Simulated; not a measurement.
A run for the program: R-CCSD(T)/aug-cc-pVDZ on CH4 (SMILES C) with ghost functions, monomers drawn apart or pushed together.

Input:
```yaml
crystal:
  periodic: [false, false, false]
  atoms:
    - {symbol: C, position_ang: [-0.01887497, 0.02546749, -0.10358059]}
    - {symbol: H, position_ang: [0.69670926, 0.08019702, 0.71586449]}
    - {symbol: H, position_ang: [0.51196124, 0.02465682, -1.05456223]}
    - {symbol: H, position_ang: [-0.60206231, -0.89292528, -0.02499005]}
    - {symbol: H, position_ang: [-0.68415836, 0.88923236, -0.07213916]}
basis:
  gaussian:
    orbitals: aug-cc-pVDZ
    ghost_atoms:
      - {symbol: N, position_ang: [-1.07485065, 0.09141488, 4.37962417]}
      - {symbol: C, position_ang: [0.13165597, 0.16835803, 4.99181384]}
      - {symbol: O, position_ang: [1.19935371, 0.20325491, 4.42230456]}
      - {symbol: H, position_ang: [-1.12072627, 0.06035685, 3.37372541]}
      - {symbol: H, position_ang: [-1.92600523, 0.06733836, 4.91222787]}
      - {symbol: H, position_ang: [0.04442000, 0.19681995, 6.09351306]}
magnetization: {spin_polarized: false}
correlation: {method: ccsd_t, electrons: outside_noble_gas}
scf: {lower_state_search: off}
```

Program output:

```
WARN dft: RAYON_NUM_THREADS=1 ignored (pool sized by the plan → 1); use --threads N
Functional definition: HF
these checks for a lower state are left out or cut short: stability, starts, cluster_reference, orbital_swaps, neighbouring_geometries, increment
integrals: 0.38 GiB planned
1208 factors; integrals over basis functions are off by at most 1.2e-3 eV
mean field: 0.27 GiB planned
mean field evaluation 1: about -1092.4826 eV, gradient 2.4e1 eV
mean field evaluation 2: about -1092.4826 eV, gradient 2.4e1 eV
mean field evaluation 4: about -1093.8779 eV, gradient 1.5e0 eV
mean field evaluation 8: about -1093.8894 eV, gradient 1.9e-4 eV
mean field -1093.88944157 eV, -40.1996955130 hartree, gradient 1.0e-6 eV, S^2 0.000000; 0 other end points of the search recorded, 0 dependent functions left out
1 core orbitals not correlated
reference -1093.88944157 eV, -40.1996955130 hartree; 4, 4 occupied and 150, 150 virtual orbitals, 1208 factors
second order -4.57443075 eV of doubles, -0.00000000 eV of singles
coupled cluster: 1.13 GiB planned
cycle   1  -5.04853293 eV  change   -4.7e-1 eV  update   4.2e-2
cycle   2  -5.19841143 eV  change   -1.5e-1 eV  update   1.3e-2
cycle   3  -5.20937514 eV  change   -1.1e-2 eV  update   3.0e-3
cycle   4  -5.20963253 eV  change   -2.6e-4 eV  update   8.0e-4
cycle   5  -5.20962188 eV  change    1.1e-5 eV  update   2.0e-4
cycle   6  -5.20965673 eV  change   -3.5e-5 eV  update   5.6e-5
cycle   7  -5.20967316 eV  change   -1.6e-5 eV  update   1.3e-5
cycle   8  -5.20967718 eV  change   -4.0e-6 eV  update   3.8e-6
perturbative correction -0.12277007 eV, -0.0045117167 hartree
Total energy: -1099.22188882 eV, -40.3956593350 hartree
Checks for a lower state left out: stability, starts, cluster_reference, orbital_swaps, neighbouring_geometries, increment
```

The calculation finished and met its thresholds.

Cost: around 21 core-seconds (rough).
